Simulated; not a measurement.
## BFH3P, SMILES FBP: vertical spin-state energies, step by step

With the DFT code, driven from Python.

At the Python prompt:
```pycon
>>> import dft
>>> SETTINGS = {
...     "basis_set": "def2-TZVP",
...     "functional": "hf",
... }
>>> GEOMETRY = """
... F     1.93330   -0.72250   -0.59490
... B     0.82610   -0.04910    0.04240
... P    -0.97720   -0.38300   -0.55390
... H     1.02530    0.70600    0.92860
... H    -1.32000    1.02740   -0.61410
... H    -1.48750   -0.57880    0.79200
... """
>>> molecule = dft.Crystal.molecule()
>>> for line in GEOMETRY.strip().splitlines():
...     symbol, *xyz = line.split()
...     molecule = molecule.atom(symbol, [float(v) for v in xyz])
...
>>> job = molecule.calculation().basis(gaussian=SETTINGS["basis_set"]).functional(SETTINGS["functional"])
>>> found = {}
>>> for unpaired in [0, 2]:
...     summary = job.spin("collinear", total=unpaired).run(threads=1).report
...     s = unpaired / 2
...     found[unpaired] = summary["free_energy_ev"]
...     print(f"2S+1 = {unpaired + 1}: E = {found[unpaired]:.5f} eV, <S^2> = {abs(summary['mean_field']['state']['spin_squared']):.3f} (pure state {s * (s + 1):.2f})")
...
2S+1 = 1: E = -12699.40928 eV, <S^2> = 0.000 (pure state 0.00)
2S+1 = 3: E = -12695.66512 eV, <S^2> = 2.032 (pure state 2.00)
>>> lowest = min(found, key=found.get)
>>> for unpaired, e in found.items():
...     print(f"multiplicity {unpaired + 1}: {23.060548 * (e - found[lowest]):.1f} kcal/mol above the lowest")
...
multiplicity 1: 0.0 kcal/mol above the lowest
multiplicity 3: 86.3 kcal/mol above the lowest
```

In order: multiplicity 1 (+0.00 eV) and multiplicity 3 (+3.74 eV), all at the one geometry.

Total energies depend on the basis set; only differences at equal settings carry meaning. The geometry is a force-field or estimated start, not a minimum of this method, and the basis set is short of its limit. All parts are taken at fixed geometry, without zero-point energy. Hartree-Fock leaves correlation out, so it favours high-spin states too much. Run time: 3 s on 1 thread of Intel(R) Xeon(R) 6975P-C (Granite Rapids), on a shared host, peak memory 0.26 GiB.

(Lines on the test bed's own set-up are left out of the output.)
